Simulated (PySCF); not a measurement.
Can point charges reproduce the dipole moment of methacryloyl chloride, `C=C(C)C(=O)Cl`?

Coordinates (GFN2-xTB, Å) and charges (e) from the PBE0/pcSseg-1 density (PySCF):

```csv
atom,x,y,z,Mulliken,IAO,Hirshfeld,ESP-fitted
C1,1.494,-0.189,0.237,+0.0175,-0.2493,-0.0560,-0.4292
C2,0.199,0.053,0.026,-0.5086,-0.0381,-0.0026,+0.2266
C3,-0.841,-1.016,-0.042,-0.0995,-0.4298,-0.1259,-0.5392
C4,-0.192,1.462,-0.147,+0.3577,+0.3499,+0.1736,+0.3650
O5,0.512,2.419,-0.088,-0.3018,-0.3588,-0.2015,-0.3663
Cl6,-1.918,1.691,-0.480,-0.1396,-0.0937,-0.0423,-0.1361
H7,1.869,-1.188,0.374,+0.1240,+0.1624,+0.0622,+0.1997
H8,2.208,0.617,0.277,+0.1363,+0.1765,+0.0561,+0.1983
H9,-1.327,-1.010,-1.016,+0.1464,+0.1645,+0.0423,+0.1555
H10,-0.389,-1.990,0.123,+0.1220,+0.1525,+0.0517,+0.1703
H11,-1.609,-0.847,0.710,+0.1456,+0.1640,+0.0423,+0.1554
```

Q: Compute μ = Σ q r for each scheme (1 e·Å = 4.803 D) and compare with the dipole of the full density.

A: The full density gives (0.67, -3.28, 0.35) D, 3.37 D in size; dipole vectors point from the negative to the positive end.

```csv
scheme,μx,μy,μz,size (D),share of the full size (%),angle to the full dipole (°)
Mulliken,0.53,-4.56,0.43,4.61,137,5
IAO,0.30,-3.49,0.29,3.51,104,7
Hirshfeld,0.30,-1.86,0.18,1.89,56,2
ESP-fitted,0.72,-3.29,0.35,3.38,101,1
```

Q: Which set comes closest?

A: Length of the difference vector: ESP-fitted 0.05 D, IAO 0.43 D, Mulliken 1.29 D, Hirshfeld 1.48 D. Closest: ESP-fitted. ESP charges are fitted to the potential around the molecule, whose slowest-falling term is the dipole's. 

Q: What is left for the Hirshfeld atoms' own dipoles?

A: The shares of the density sum to the whole, so what Σ q r misses lies in dipoles about the nuclei. The atomic dipoles sum to (0.67, -3.28, 0.35) − (0.30, -1.86, 0.18) = (0.37, -1.42, 0.17) D, 1.48 D in size.

Q: With the origin at the mean of the coordinates, (0.000, 0.000, -0.002) Å, which are the largest single terms, by size, of the ESP-fitted dipole along the direction of the full one?

A: O5 +3.99, C4 -2.59, C3 -2.12, H10 +1.53, H7 +1.50 D; all 11 atoms together +3.38 D. The single terms depend on the origin, their sum doesn't.

Q: Give the size of the full dipole in other units.

A: 3.37 D = 1.324 au = 0.701 e·Å = 11.23 × 10⁻³⁰ C·m.

Geometry: GFN2-xTB, one conformer, isolated molecule.

Conformer computed: `[CH2:1]=[C:2]([CH3:3])[C:4](=[O:5])[Cl:6]`: C1–C2–C4–O5 -2°.

Cost: the PBE0/pcSseg-1 NMR shielding run behind this (11 atoms in its input) took 13 s of wall time on one thread (processor not recorded).
